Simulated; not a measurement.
C4H6, SMILES `CC1C=C1` (charge 0, multiplicity 1).

Z-matrix (Å, degrees):
```
C
H 1 1.0916
C 1 1.5038 2 117.65
C 3 1.2894 1 64.61 2 -104.40
H 3 1.0758 4 149.28 1 178.55
H 4 1.0758 3 149.28 5 0.00
C 1 1.5149 2 113.21 4 -151.05
H 7 1.0919 1 110.81 2 180.00
H 7 1.0936 8 108.05 1 -122.01
H 7 1.0936 8 108.05 9 -115.98
```
Charge 0, spin multiplicity 1.

Frozen-core energies in 6-31g from the program at a geometry from B3LYP-D3(BJ)/def2-TZVP; the HF reference has <S^2> = 0.00 (restricted, and unstable towards unrestricted orbitals) and the T1 diagnostic is 0.008.

```
level  energy (Ha)
-----  -----------
HF      -154.78767
MP2     -155.14844
CCSD    -155.18864
```

Question: Estimate the energies of CCSD(T), CCSDT and CCSDT(Q), and give each level's difference from CCSDT(Q).

Answer: 
```
level     energy (Ha)  difference from CCSDT(Q) (mHa)
--------  -----------  ------------------------------
MP2        -155.14844                           53.33
CCSD       -155.18864                           13.13
CCSD(T)    -155.20024                            1.53
CCSDT      -155.20072                            1.05
CCSDT(Q)   -155.20177                            0.00
```
